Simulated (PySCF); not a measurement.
Geometries of 3 isomers of C3H3NS, from PBE0-D3(BJ)/def2-SVP geometry optimisation, gas phase in PySCF. One conformer each, no zero-point energy, no frequencies.

Question: Which is lowest in electronic energy at this level?
A.
```xyz
8
angstrom
N     -2.177    1.177    0.706
C     -1.400    0.416    0.310
C     -0.397   -0.517   -0.190
C      1.004    0.024   -0.066
S      2.118   -0.052   -1.224
H     -0.465   -1.444    0.410
H     -0.611   -0.786   -1.235
H      1.234    0.475    0.913
```
B.
```xyz
8
angstrom
C     -1.576    0.524   -0.085
C     -0.378   -0.005    0.158
S      1.074    0.554   -0.692
C      2.219   -0.521   -0.076
N      3.050   -1.234    0.315
H     -1.733    1.315   -0.824
H     -2.447    0.165    0.467
H     -0.210   -0.797    0.892
```
C.
```xyz
8
angstrom
C     -1.007   -0.107    0.147
C      0.245    0.639   -0.183
S      0.346    2.241   -0.442
C      1.440   -0.159   -0.271
N      2.398   -0.811   -0.341
H     -0.893   -0.624    1.115
H     -1.192   -0.888   -0.609
H     -1.859    0.582    0.190
```

Answer: C. That is `CC(=S)C#N`, 4.0 kcal/mol below the next.

| SMILES | atoms numbered as above | E (Eh) | relative (kcal/mol) | relative (kJ/mol) | dipole (D) |
| --- | --- | --- | --- | --- | --- |
| CC(=S)C#N | [CH3:1][C:2](=[S:3])[C:4]#[N:5] | -568.43379 | 0.0 | 0.0 | 3.22 |
| N#CCC=S | [N:1]#[C:2][CH2:3][CH:4]=[S:5] | -568.42742 | 4.0 | 16.7 | 2.65 |
| C=CSC#N | [CH2:1]=[CH:2][S:3][C:4]#[N:5] | -568.41640 | 10.9 | 45.7 | 3.78 |

As drawn, the lowest has a C=S bond, which the highest lacks; the highest has a C=C bond outside aromatic rings, which the lowest lacks.

Time and hardware: 3 timed runs behind this (PBE0-D3(BJ)/def2-SVP geometry optimisation; inputs of 8 atoms) needed 9.6 to 13 s of wall time each, on one thread (processor not recorded).
